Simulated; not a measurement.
System: MgSiN2 (Pna2₁, No. 33). Method: PBEsol (plane waves, PAW).

Run with plane-wave cutoff 520 eV, 6×6×8 k mesh (along the axes of the cell as run), Fermi–Dirac smearing 0.01 eV, scalar-relativistic PAW data made under PBE.

Computed at the level's own relaxed cell.

Question: Predict the band gap and smallest direct gap on the k points sampled.

Answer: 
- band gap: 4.03 eV (indirect)
- smallest direct gap on the k points sampled: 4.46 eV

Static lattice: no zero-point or thermal effects.

Computing time: around 5 core-minutes (rough).
